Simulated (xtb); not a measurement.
xtb input (GFN2-xTB):

```bash
xtb mol.xyz --gfn 2 --ohess tight --chrg -1 --uhf 0
```
mol.xyz:
```
6

C     -0.17248873    -0.91411120    -0.15882523
S     -0.16899480    -0.21501186     1.50319239
C     -0.11601380     0.51773143    -0.12057078
H      0.76365338    -1.42513594    -0.43866068
H      0.74166962     1.02422980    -0.44488294
H     -1.08425242     1.03798029    -0.40862748
```

End of the output:

```
   ------------------------------------------------------------------------

         :::::::::::::::::::::::::::::::::::::::::::::::::::::
         ::                  THERMODYNAMIC                  ::
         :::::::::::::::::::::::::::::::::::::::::::::::::::::
         :: total free energy          -9.150784688323 Eh   ::
         ::.................................................::
         :: total energy               -9.164701263720 Eh   ::
         :: zero point energy           0.039075272940 Eh   ::
         :: G(RRHO) w/o ZPVE           -0.025158697542 Eh   ::
         :: G(RRHO) contrib.            0.013916575398 Eh   ::
         :::::::::::::::::::::::::::::::::::::::::::::::::::::

optimized geometry written to: xtbopt.xyz

           -------------------------------------------------
          | TOTAL ENERGY               -9.164701263720 Eh   |
          | TOTAL ENTHALPY             -9.121343396764 Eh   |
          | TOTAL FREE ENERGY          -9.150784688323 Eh   |
          | GRADIENT NORM               0.000076707245 Eh/α |
          | HOMO-LUMO GAP               3.342105257549 eV   |
           -------------------------------------------------

------------------------------------------------------------------------
------------------------------------------------------------------------
 total:
 SCF:
Note: The following floating-point exceptions are signalling: IEEE_DENORMAL
normal termination of xtb
 ANC optimizer:
 analytical hessian:
```

It need not be the lowest isomer of its formula. Whether it binds its extra electron was not tested at this geometry.
